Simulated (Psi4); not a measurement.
# C4H10O (1-methoxypropane): DSD-PBEP86/def2-SVP (density fitting for correlation)

What is the vertical singlet–triplet gap of C4H10O (1-methoxypropane) at DSD-PBEP86/def2-SVP (density fitting for correlation)? 

Program for the calculation: Psi4 1.11.

2 further runs of the same task are left out: 2 that didn't finish.

### Step 1. The structure to begin with

C4H10O has 15 atoms, charge 0, and is taken as a singlet. SMILES: `CCCOC`. Geometry: relaxed at PBE0-D4/def2-TZVP. This is one conformer, not always the lowest.

Bond lengths: C1–C2 1.519 Å, C2–C3 1.511 Å, C3–O4 1.405 Å, O4–C5 1.398 Å, C1–H6 1.094 Å, C1–H7 1.092 Å, C1–H8 1.091 Å, C2–H9 1.095 Å, C2–H10 1.095 Å, C3–H11 1.101 Å, C3–H12 1.103 Å, C5–H13 1.090 Å, C5–H14 1.100 Å, C5–H15 1.100 Å. Some angles: C1–C2–C3 113.1°, C2–C3–O4 109.3°, C3–O4–C5 112.5°, C1–C2–H9 110.3°, C1–C2–H10 110.2°, C3–C2–H9 107.9°, C3–C2–H10 108.5°, C2–C1–H6 111.0°, C2–C1–H7 111.3°, C2–C1–H8 110.8°.

### Step 2. The energy at DSD-PBEP86/def2-SVP (density fitting for correlation)

Input file c4h10o.inp:

```
memory 1600 MB

molecule {
  C     -1.590400    -0.737100    -1.038200
  C     -0.374800    -1.300100    -0.322500
  C      0.668700    -0.252100    -0.013200
  O      0.125100     0.699600     0.865900
  C      1.027900     1.722200     1.172200
  H     -1.307900    -0.284600    -1.993300
  H     -2.325800    -1.517900    -1.244000
  H     -2.072400     0.033100    -0.434200
  H      0.098500    -2.077200    -0.931700
  H     -0.676600    -1.776600     0.615800
  H      1.557900    -0.717300     0.440900
  H      0.998400     0.242400    -0.942500
  H      0.529400     2.412500     1.853400
  H      1.931600     1.331000     1.661600
  H      1.336500     2.272200     0.271500
  symmetry c1
}

set {
  basis                def2-SVP
  puream               true
  e_convergence        1e-09
  d_convergence        1e-08
  scf_type             pk
  dft_radial_points    99
  dft_spherical_points 590
  num_frozen_docc      5
}

energy_value, wavefunction = energy('dsd-pbep86', return_wfn=True)
print_variables()
```

On the command line:

```sh
$ psi4 -i c4h10o.inp -o c4h10o.out -n 1
```

c4h10o.out (excerpt; [...] marks lines left out):

```text
[...]
  Running in c1 symmetry.
[...]
  Nuclear repulsion =  192.703048755829911
[...]
  Multiplicity = 1
[...]
  Nalpha       = 21
  Nbeta        = 21
[...]
    Number of basis functions: 120
[...]
   @RKS iter   1:  -232.41027732861326   -4.71139e-01   4.39147e-03 DIIS/ADIIS
[...]
   @RKS iter  11:  -232.57156585158151   -5.00222e-12   3.82968e-09 DIIS
[...]
    Orbital Energies [Eh]
    ---------------------
    Doubly Occupied:
       1A    -20.050523     2A    -10.904265     3A    -10.902767
       4A    -10.851591     5A    -10.843069     6A     -1.250452
       7A     -0.958658     8A     -0.858831     9A     -0.799315
      10A     -0.719751    11A     -0.610300    12A     -0.606654
      13A     -0.576645    14A     -0.538570    15A     -0.515112
      16A     -0.495257    17A     -0.453448    18A     -0.437705
      19A     -0.431535    20A     -0.415895    21A     -0.364671
[...]
  @RKS Final Energy:  -232.57156585158151
   => Energetics <=
    Nuclear Repulsion Energy =            192.7030487558299114
    One-Electron Energy =                -696.4352194181939240
    Two-Electron Energy =                 280.8714281500326138
    DFT Exchange-Correlation Energy =      -9.7108233392501440
    Empirical Dispersion Energy =           0.0000000000000000
    VV10 Nonlocal Energy =                  0.0000000000000000
    Total Energy =                       -232.5715658515815392
[...]
 Multipole Moments:
 ------------------------------------------------------------------------------------
     Multipole            Electronic (a.u.)      Nuclear  (a.u.)        Total (a.u.)
 ------------------------------------------------------------------------------------
 L = 1.  Multiply by 2.5417464519 to convert [e a0] to [Debye]
 Dipole X            :          0.2765207            0.2117323            0.4882530
 Dipole Y            :          0.6587710           -0.6186002            0.0401709
 Dipole Z            :          1.8497437           -2.0120321           -0.1622883
 Magnitude           :                                                    0.5160836
[...]
```

Run time: 36 s. Hardware: 1 thread of Intel Xeon Platinum 8375C at 2.90GHz (Ice Lake), shared host; peak memory 0.79 GiB.

### Step 3. The triplet

Input file calc.in:

```
memory 1600 mb

molecule molecule1 {
  0 3
  C     -1.590400    -0.737100    -1.038200
  C     -0.374800    -1.300100    -0.322500
  C      0.668700    -0.252100    -0.013200
  O      0.125100     0.699600     0.865900
  C      1.027900     1.722200     1.172200
  H     -1.307900    -0.284600    -1.993300
  H     -2.325800    -1.517900    -1.244000
  H     -2.072400     0.033100    -0.434200
  H      0.098500    -2.077200    -0.931700
  H     -0.676600    -1.776600     0.615800
  H      1.557900    -0.717300     0.440900
  H      0.998400     0.242400    -0.942500
  H      0.529400     2.412500     1.853400
  H      1.931600     1.331000     1.661600
  H      1.336500     2.272200     0.271500
  symmetry c1
}

set basis def2-SVP
set reference uks
set puream true
set e_convergence 1e-09
set d_convergence 1e-08
set scf_type pk
set dft_radial_points 99
set dft_spherical_points 590
set num_frozen_docc 5
set maxiter 200

e = energy('dsd-pbep86')
```

On the command line:

```sh
$ psi4 -n 1 calc.in calc.out
```

calc.out (excerpt; [...] marks lines left out):

```text
[...]
  Running in c1 symmetry.
[...]
  Nuclear repulsion =  192.703048755829911
[...]
  Multiplicity = 3
[...]
  Nalpha       = 22
  Nbeta        = 20
[...]
    Number of basis functions: 120
[...]
   @UKS iter   1:  -232.08274211211275   -1.43604e-01   4.29688e-03 ADIIS/DIIS
[...]
   @UKS iter  19:  -232.27767401665736   -3.08376e-11   8.72303e-09 DIIS
[...]
   @S^2 Observed:                2.011519325E+00
[...]
    Orbital Energies [Eh]
    ---------------------
    Alpha Occupied:
       1A    -20.277346     2A    -10.934747     3A    -10.933327
       4A    -10.873442     5A    -10.859941     6A     -1.439906
       7A     -1.006110     8A     -0.917007     9A     -0.856429
      10A     -0.774093    11A     -0.758124    12A     -0.705639
      13A     -0.664531    14A     -0.575829    15A     -0.557078
      16A     -0.526112    17A     -0.522030    18A     -0.511048
      19A     -0.461735    20A     -0.459925    21A     -0.449850
      22A     -0.032106
    Alpha Virtual:
      23A      0.128746    24A      0.151578    25A      0.158069
[...]
  @UKS Final Energy:  -232.27767401665736
   => Energetics <=
    Nuclear Repulsion Energy =            192.7030487558299114
    One-Electron Energy =                -693.8813870792764646
    Two-Electron Energy =                 278.5691386061836852
    DFT Exchange-Correlation Energy =      -9.6684742993944894
    Empirical Dispersion Energy =           0.0000000000000000
    VV10 Nonlocal Energy =                  0.0000000000000000
    Total Energy =                       -232.2776740166573575
[...]
 Multipole Moments:
 ------------------------------------------------------------------------------------
     Multipole            Electronic (a.u.)      Nuclear  (a.u.)        Total (a.u.)
 ------------------------------------------------------------------------------------
 L = 1.  Multiply by 2.5417464519 to convert [e a0] to [Debye]
 Dipole X            :         -0.7753617            0.2117323           -0.5636293
 Dipole Y            :          0.5293290           -0.6186002           -0.0892712
 Dipole Z            :          2.1877909           -2.0120321            0.1757588
 Magnitude           :                                                    0.5971084
[...]
```

Run time: 82 s. Hardware: 1 thread of Intel Xeon Platinum 8375C at 2.90GHz (Ice Lake), shared host; peak memory 0.79 GiB.

### Step 4. Summary of results

At DSD-PBEP86/def2-SVP (density fitting for correlation), 5 core orbitals frozen:

| quantity | value |
| --- | --- |
| singlet: total energy | -232.97535 Eh |
| singlet: HOMO energy (SCF part's orbitals) | -9.92 eV |
| singlet: LUMO energy (SCF part's orbitals) | 3.66 eV |
| singlet: HOMO–LUMO gap (SCF part's orbitals) | 13.58 eV |
| triplet: total energy | -232.67713 Eh |
| triplet: HOMO energy (SCF part's orbitals) (highest over α and β) | -0.87 eV |
| triplet: ⟨S²⟩ | 2.012 |
| vertical energy of the triplet above the singlet | 8.115 eV |

**Reading.** At this shape the triplet lies 8.11 eV (783 kJ/mol) above the singlet.
